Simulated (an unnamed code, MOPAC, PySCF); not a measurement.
Pair of molecules: CH4O (SMILES CO) (first 6 atoms) with CH4O (SMILES CO); geometry from B3LYP-D3(BJ)/def2-TZVP, rigid monomers moved along the line of their centres of mass till O2···H12 is 2.16 Å.
(charge 0, multiplicity 1):
```xyz
12

C      0.6797     0.1544    -0.0606
O     -0.5137     0.2117     0.7240
H      1.0178    -0.8747    -0.2069
H      1.4433     0.6947     0.4946
H      0.5400     0.6363    -1.0319
H     -1.2129    -0.2705     0.2708
C      0.5201     0.1357     4.4373
O      0.4189    -0.9002     3.4794
H      1.1187     0.9812     4.0756
H      1.0140    -0.2773     5.3172
H     -0.4618     0.5164     4.7435
H     -0.0063    -0.5421     2.6837
```

Monomers are frozen at their geometry in the pair; levels with a basis set take the counterpoise correction. Rows marked so take none.

Correlated levels freeze the cores. Rows in 6-31G*, STO-3G carry no dispersion term and start afresh at each structure (6-31G* with six Cartesian d functions). MP2/6-31G* freezes PySCF's default core. The state that AM1, PM6, PM7 reach isn't checked; PM7 holds dispersion and hydrogen-bond terms.

Codes used: the unnamed code with Gaussian orbitals; MOPAC for AM1, PM6, PM7 (differences of heats of formation); PySCF for 6-31G* rows, STO-3G rows, the dispersion terms. Values without a source in brackets are computed.

Other levels give for the interaction energy: PBE/def2-TZVPPD -19.5; B3LYP/def2-TZVPPD -17.6; B3LYP-D3(BJ)/def2-TZVPPD -22.2; wB97M-V/def2-TZVPPD -21.6; CCSD(T)/aug-cc-pVDZ -20.4 kJ/mol.

Question: What do these common cheap choices give for the same quantity: AM1, PM6, PM7, HF/STO-3G (no counterpoise), BP86/6-31G* (no counterpoise), B3LYP/6-31G*, B3LYP/6-31G* (no counterpoise), MP2/6-31G* (no counterpoise)?

Answer: AM1 -11.2; PM6 -13.9; PM7 -19.3; HF/STO-3G (no counterpoise) -15.7; BP86/6-31G* (no counterpoise) -25.0; B3LYP/6-31G* -20.4; B3LYP/6-31G* (no counterpoise) -27.3; MP2/6-31G* (no counterpoise) -29.6 kJ/mol. They span -29.6 to -11.2 kJ/mol.
